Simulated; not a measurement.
Y-Ge(OH)3: computed trends

9 gas-phase species were relaxed and their properties computed with B3LYP-D3(BJ)/def2-TZVP // B3LYP-D3(BJ)/def2-SVP. The level after // gave the geometry. B3LYP has the VWN-RPA correlation part, as in Gaussian.

Orbital energies are measured against the vacuum level. The ionisation energy is E(N − 1) − E(N) at the parent's geometry.

A: `[OH][Ge]([OH])[OH]` (7 atoms, charge 0, multiplicity 2)
B: `[CH3][Ge]([OH])([OH])[OH]` (11 atoms, charge 0, multiplicity 1)
C: `C[CH](C)[Ge]([OH])([OH])[OH]` (17 atoms, charge 0, multiplicity 1)
D: `CCC[CH2][Ge]([OH])([OH])[OH]` (20 atoms, charge 0, multiplicity 1)
E: `C[C](C)(C)[Ge]([OH])([OH])[OH]` (20 atoms, charge 0, multiplicity 1)
F: `C=[CH][Ge]([OH])([OH])[OH]` (12 atoms, charge 0, multiplicity 1)
G: `C=C[CH2][Ge]([OH])([OH])[OH]` (15 atoms, charge 0, multiplicity 1)
H: `[OH][Ge]([OH])([OH])[C](F)(F)F` (11 atoms, charge 0, multiplicity 1)
I: `[OH][Ge]([OH])([OH])[CH2]C(F)(F)F` (14 atoms, charge 0, multiplicity 1)

```json
[
 {"species": "A", "HOMO (eV)": "–", "LUMO (eV)": "–", "HOMO–LUMO gap (eV)": "–", "vertical ionisation energy (Delta-SCF) (eV)": "–"},
 {"species": "B", "HOMO (eV)": "-8.25", "LUMO (eV)": "-0.19", "HOMO–LUMO gap (eV)": "8.06", "vertical ionisation energy (Delta-SCF) (eV)": "10.50"},
 {"species": "C", "HOMO (eV)": "-7.76", "LUMO (eV)": "-0.19", "HOMO–LUMO gap (eV)": "7.58", "vertical ionisation energy (Delta-SCF) (eV)": "9.78"},
 {"species": "D", "HOMO (eV)": "-7.93", "LUMO (eV)": "-0.15", "HOMO–LUMO gap (eV)": "7.78", "vertical ionisation energy (Delta-SCF) (eV)": "9.85"},
 {"species": "E", "HOMO (eV)": "-7.58", "LUMO (eV)": "-0.22", "HOMO–LUMO gap (eV)": "7.36", "vertical ionisation energy (Delta-SCF) (eV)": "9.52"},
 {"species": "F", "HOMO (eV)": "-8.05", "LUMO (eV)": "-0.98", "HOMO–LUMO gap (eV)": "7.07", "vertical ionisation energy (Delta-SCF) (eV)": "10.24"},
 {"species": "G", "HOMO (eV)": "-7.08", "LUMO (eV)": "-0.43", "HOMO–LUMO gap (eV)": "6.65", "vertical ionisation energy (Delta-SCF) (eV)": "9.25"},
 {"species": "H", "HOMO (eV)": "-8.83", "LUMO (eV)": "-0.75", "HOMO–LUMO gap (eV)": "8.08", "vertical ionisation energy (Delta-SCF) (eV)": "11.06"},
 {"species": "I", "HOMO (eV)": "-8.78", "LUMO (eV)": "-0.38", "HOMO–LUMO gap (eV)": "8.40", "vertical ionisation energy (Delta-SCF) (eV)": "11.01"}
]
```

The HOMO runs from -8.83 eV (H) to -7.08 eV (G), a spread of 1.75 eV. The LUMO runs from -0.98 eV (F) to -0.15 eV (D), a spread of 0.83 eV. The HOMO–LUMO gap runs from 6.65 eV (G) to 8.40 eV (I), a spread of 1.75 eV. The vertical ionisation energy (Delta-SCF) runs from 9.25 eV (G) to 11.06 eV (H), a spread of 1.81 eV. The vertical ionisation energy (Delta-SCF) plus ε(HOMO) averages 2.12 eV, a measure of how far orbital energies of this functional are from removal energies.

PBE-D3(BJ)/def2-TZVP // B3LYP-D3(BJ)/def2-SVP minus the first level at the same geometries, species by species (eV):

```tsv
species	HOMO–LUMO gap	vertical ionisation energy (Delta-SCF)
A	–	–
B	-1.90	-0.58
C	-1.76	-0.53
D	-1.80	-0.59
E	-1.72	-0.48
F	-1.91	-0.52
G	-1.59	-0.32
H	-1.99	-0.72
I	-2.06	-0.66
```

The mean shift of the HOMO–LUMO gap is -1.84 eV. The mean shift of the vertical ionisation energy (Delta-SCF) is -0.55 eV. Orbital gaps move far more with the share of exact exchange than differences of total energies do.

Derived quantity: electronic energy of homolysis of the metal–ligand bond (relaxed doublet parts, no counterpoise, zero-point or spin–orbit term), in kcal/mol. Level 1: B3LYP-D3(BJ)/def2-TZVP // B3LYP-D3(BJ)/def2-SVP. Level 2: CAM-B3LYP-D3(BJ)/def2-TZVP // B3LYP-D3(BJ)/def2-SVP. Level 3: PBE-D3(BJ)/def2-TZVP // B3LYP-D3(BJ)/def2-SVP.

| case | level 1 | level 2 | level 3 |
|---|---|---|---|
| allyl | 62.2 | 65.4 | 62.1 |
| tert-butyl | 70.8 | 73.3 | 69.7 |
| isopropyl | 73.5 | 76.1 | 72.8 |
| n-butyl | 77.8 | 80.6 | 77.6 |
| 2,2,2-trifluoroethyl | 79.7 | 83.0 | 79.6 |
| methyl | 81.5 | 84.5 | 82.1 |
| vinyl | 87.4 | 90.4 | 86.3 |

At level 1 the values run from 62.2 to 87.4 kcal/mol. Level 2 differs from level 1 by 2.9 kcal/mol on average, and both put the cases in the same order.

Limits: lone species in the gas phase, one start for each with no search for lower structures at the DFT level, no frequency check at the DFT level, no zero-point, thermal or spin–orbit terms unless named.

Codes: unnamed code.
